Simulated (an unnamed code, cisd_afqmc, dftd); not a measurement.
System: C2H4O2, charge 0, singlet. C2H4O2 (methyl formate, SMILES COC=O).
B3LYP-D3(BJ)/def2-TZVP minimum from the unnamed code:
```xyz
8

C     -0.9314    -0.0909     0.0015
O     -0.7248    -1.2718    -0.0191
O      0.0010     0.8677     0.0146
H     -1.9259     0.3745     0.0125
C      1.3667     0.4114     0.0025
H      1.9749     1.3108     0.0157
H      1.5676    -0.2028     0.8792
H      1.5619    -0.1729    -0.8956
```

Wanted: enthalpy of formation at 298 K (by atomisation, with harmonic B3LYP-D3(BJ) thermal terms and the atoms' measured values of the G2/97 table; no spin-orbit terms), in kJ/mol. Radicals and triplets start from unrestricted determinants; spin-orbit coupling is neglected. Cores are frozen in correlated methods. Rows without X2C or -DK are non-relativistic. The Monte Carlo rows (phaseless AFQMC, CISD trial, step 0.005/hartree) carry one-sigma bars that omit the constraint's bias. Outlying blocks are dropped, and bars are widened where a walk drifts. Over all cases where full CI ran beside it in this data, AFQMC minus full CI had a median of +0.1 mEh and passed +0.4 mEh in a tenth of the cases. CBS(X,Y): correlation extrapolated as X^-3, Hartree-Fock from the larger set. A bracket is a step between two methods taken in the basis named. Functionals run without relativity, which enters their misses. 'core' is core correlation in cc-pwCVTZ, 'X2C' scalar relativity in cc-pVTZ-DK, both at CCSD(T). Where a partner has so few electrons that a lower coupled-cluster level is exact, that level stands in.

Measured: -85.5 kcal/mol, -357.8 kJ/mol (Active Thermochemical Tables 1.112 (ions: stationary electron), as tabulated in the package chemicals); atomic spin-orbit terms, which the calculations lack, would raise the computed values.

```
level                                                                                   program  enthalpy of formation at 298 K (kJ/mol)  error against that value
--------------------------------------------------------------------------  -------------------  ---------------------------------------  ------------------------
HF/cc-pVTZ                                                                              unnamed                                    642.9                    1000.7
r2SCANh-D4/def2-TZVPD                                                           unnamed + dftd4                                   -335.7                      22.1
CCSD/cc-pVTZ                                                                            unnamed                                   -204.4                     153.4
CCSD(T)/CBS(cc-pVTZ,cc-pVQZ)                                                            unnamed                                   -353.3                       4.5
CCSDT(Q)/cc-pVDZ                                                                        unnamed                                   -101.9                     255.9
AFQMC/CISD/cc-pVTZ                                                                   cisd_afqmc                             -268.0 ± 1.4                      89.8
CCSD(T)/CBS(cc-pVTZ,cc-pVQZ) + [AFQMC/CISD - CCSD(T)]/cc-pVTZ + core + X2C  unnamed + cisd_afqmc                             -362.2 ± 1.4                      -4.4
CCSD(T)/CBS(cc-pVTZ,cc-pVQZ) + [CCSDT(Q) - CCSD(T)]/cc-pVDZ + core + X2C                unnamed                                   -365.6                      -7.8
```
